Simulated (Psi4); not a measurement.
# OH (SMILES [OH]) at UM06-2X/def2-TZVP (density fitting with def2-universal-jkfit, sweep point 3)

What is the vertical doublet–quartet gap of OH at UM06-2X/def2-TZVP (density fitting with def2-universal-jkfit, sweep point 3)? Input form: a Python script.

The calculation is run with Psi4 1.11.

2 further runs of the same task are left out: 2 set aside as unsound or not needed.

## (1) Starting point

OH: 2 atoms, total charge 0, spin state doublet. SMILES: `[OH]`. The coordinates come from a GFN2-xTB relaxation.

Bond lengths: O1–H2 0.963 Å.

## (2) A single-point energy at UM06-2X/def2-TZVP (density fitting with def2-universal-jkfit, sweep point 3)

The input, calc.py:

```python
import psi4

psi4.set_memory('1600 MB')
psi4.set_num_threads(1)
psi4.set_output_file('psi4.out', False)

m = psi4.geometry("""
0 2
O      0.411770    -0.131830     0.212430
H     -0.411770     0.131830    -0.212430
symmetry c1
""")

psi4.set_options({
    'basis': 'def2-TZVP',
    'reference': 'uks',
    'puream': True,
    'scf_type': 'df',
    'dft_radial_points': 99,
    'dft_spherical_points': 590,
    'df_basis_scf': 'def2-universal-jkfit',
    'maxiter': 100,
})

energy_value, wavefunction = psi4.energy('m06-2x', molecule=m, return_wfn=True)
print('E =', round(energy_value, 9))
for k, v in sorted(psi4.core.scalar_variables().items()):
    print(f'{k:45s} {v:18.10f}')
```

The run is started by

```bash
$ python calc.py
```

psi4.out:

```text
[...]
  Running in c1 symmetry.
[...]
  Nuclear repulsion =    4.394007617076014
[...]
  Multiplicity = 2
[...]
  Nalpha       = 5
  Nbeta        = 4
[...]
    Number of basis functions: 37
[...]
   @DF-UKS iter   1:   -75.70209681796233   -4.85148e-01   7.37032e-03 DIIS/ADIIS
[...]
   @DF-UKS iter   8:   -75.73194695356041   -2.83451e-09   1.53229e-07 DIIS
[...]
   @S^2 Observed:                7.526561253E-01
[...]
    Orbital Energies [Eh]
    ---------------------
    Alpha Occupied:
       1A    -19.693060     2A     -1.146894     3A     -0.565962
       4A     -0.503562     5A     -0.440191
    Alpha Virtual:
       6A      0.061707     7A      0.428460     8A      0.460381
       9A      0.467572    10A      0.473489    11A      0.599713
      12A      1.245252    13A      1.268112    14A      1.481629
      15A      1.485070    16A      1.619282    17A      2.090926
      18A      2.110715    19A      2.155228    20A      2.553528
      21A      2.590151    22A      2.605060    23A      2.703020
      24A      3.690689    25A      5.086235    26A      5.087076
[...]
  @DF-UKS Final Energy:   -75.73194695356041
   => Energetics <=
    Nuclear Repulsion Energy =              4.3940076170760136
    One-Electron Energy =                -112.7079684909703587
    Two-Electron Energy =                  36.8289970044598292
    DFT Exchange-Correlation Energy =      -4.2469830841259038
    Empirical Dispersion Energy =           0.0000000000000000
    VV10 Nonlocal Energy =                  0.0000000000000000
    Total Energy =                        -75.7319469535604242
[...]
 Multipole Moments:
 ------------------------------------------------------------------------------------
     Multipole            Electronic (a.u.)      Nuclear  (a.u.)        Total (a.u.)
 ------------------------------------------------------------------------------------
 L = 1.  Multiply by 2.5417464519 to convert [e a0] to [Debye]
 Dipole X            :          0.0000000            0.0000000            0.0000000
 Dipole Y            :         -0.0000000            0.0000000           -0.0000000
 Dipole Z            :          0.1455308           -0.8493960           -0.7038652
 Magnitude           :                                                    0.7038652
[...]
```

On the terminal:

```text
E = -75.731946954
CURRENT ENERGY                                    -75.7319469536
CURRENT REFERENCE ENERGY                          -75.7319469536
DD SOLVATION ENERGY                                 0.0000000000
DFT FUNCTIONAL TOTAL ENERGY                       -75.7319469536
DFT TOTAL ENERGY                                  -75.7319469536
DFT VV10 ENERGY                                     0.0000000000
DFT XC ENERGY                                      -4.2469830841
GRID ELECTRONS ALPHA                                4.9999999991
GRID ELECTRONS BETA                                 3.9999999991
GRID ELECTRONS TOTAL                                8.9999999981
NUCLEAR REPULSION ENERGY                            4.3940076171
ONE-ELECTRON ENERGY                              -112.7079684910
PCM POLARIZATION ENERGY                             0.0000000000
PE ENERGY                                           0.0000000000
SCF ITERATION ENERGY                              -75.7319469536
SCF ITERATIONS                                      8.0000000000
SCF TOTAL ENERGY                                  -75.7319469536
TWO-ELECTRON ENERGY                                36.8289970045
XC GRID RADIAL POINTS                              99.0000000000
XC GRID SPHERICAL POINTS                          590.0000000000
XC GRID TOTAL POINTS                           113600.0000000000
```

It took 3.6 s on 1 thread of Intel Xeon 6975P-C (Granite Rapids), shared host; peak memory 0.5 GiB.

## (3) The quartet, same level

The input, run.py:

```python
import psi4

psi4.set_memory(1600000000)
psi4.set_num_threads(1)
psi4.core.set_output_file('output.dat', False)

molecule = psi4.geometry("""
0 4
O      0.411770    -0.131830     0.212430
H     -0.411770     0.131830    -0.212430
symmetry c1
""")

psi4.set_options({
    'reference': 'uks',
    'puream': True,
    'scf_type': 'df',
    'dft_radial_points': 99,
    'dft_spherical_points': 590,
    'df_basis_scf': 'def2-universal-jkfit',
    'maxiter': 100,
})

e_tot = psi4.energy('m06-2x/def2-TZVP')
print(f'total energy {e_tot:.8f} hartree = {e_tot * 27.211386:.5f} eV')
```

The run is started by

```bash
$ python run.py
```

output.dat:

```text
[...]
  Running in c1 symmetry.
[...]
  Nuclear repulsion =    4.394007617076014
[...]
  Multiplicity = 4
[...]
  Nalpha       = 6
  Nbeta        = 3
[...]
    Number of basis functions: 37
[...]
   @DF-UKS iter   1:   -75.41161392640684   -1.94666e-01   5.66395e-03 ADIIS/DIIS
[...]
   @DF-UKS iter   7:   -75.43293818302136   -7.95129e-09   4.31697e-07 DIIS
[...]
   @S^2 Observed:                3.753888639E+00
[...]
    Orbital Energies [Eh]
    ---------------------
    Alpha Occupied:
       1A    -19.944846     2A     -1.378584     3A     -0.768864
       4A     -0.719193     5A     -0.719193     6A     -0.116944
    Alpha Virtual:
       7A      0.338041     8A      0.350009     9A      0.350009
      10A      0.359064    11A      0.519000    12A      1.135541
      13A      1.135541    14A      1.304793    15A      1.304793
      16A      1.499712    17A      1.962796    18A      1.962796
      19A      2.024528    20A      2.373795    21A      2.373795
      22A      2.413650    23A      2.523134    24A      3.512891
      25A      4.875323    26A      4.875323    27A      4.879671
[...]
  @DF-UKS Final Energy:   -75.43293818302136
   => Energetics <=
    Nuclear Repulsion Energy =              4.3940076170760136
    One-Electron Energy =                -110.7976992553836482
    Two-Electron Energy =                  35.1397954272228148
    DFT Exchange-Correlation Energy =      -4.1690419719365330
    Empirical Dispersion Energy =           0.0000000000000000
    VV10 Nonlocal Energy =                  0.0000000000000000
    Total Energy =                        -75.4329381830213492
[...]
 Multipole Moments:
 ------------------------------------------------------------------------------------
     Multipole            Electronic (a.u.)      Nuclear  (a.u.)        Total (a.u.)
 ------------------------------------------------------------------------------------
 L = 1.  Multiply by 2.5417464519 to convert [e a0] to [Debye]
 Dipole X            :         -0.0000000            0.0000000           -0.0000000
 Dipole Y            :         -0.0000000            0.0000000           -0.0000000
 Dipole Z            :          2.0433546           -0.8493960            1.1939586
 Magnitude           :                                                    1.1939586
[...]
```

The script printed:

```text
total energy -75.43293818 hartree = -2052.63480 eV
```

It took 3.6 s on 1 thread of Intel Xeon 6975P-C (Granite Rapids), shared host; peak memory 0.5 GiB.

## (4) What came out

Level: UM06-2X/def2-TZVP (density fitting with def2-universal-jkfit, sweep point 3).

| quantity | value |
| --- | --- |
| doublet: total energy | -75.73195 Eh |
| doublet: dipole moment | 1.79 D |
| doublet: HOMO energy (highest over α and β) | -11.01 eV |
| doublet: LUMO energy (lowest over α and β) | -2.66 eV |
| doublet: ⟨S²⟩ | 0.753 |
| quartet: total energy | -75.43294 Eh |
| quartet: dipole moment | 3.03 D |
| quartet: HOMO energy (highest over α and β) | -3.18 eV |
| quartet: ⟨S²⟩ | 3.754 |
| vertical energy of the quartet above the doublet | 8.136 eV |

At this shape the quartet lies 8.14 eV (785 kJ/mol) above the doublet.
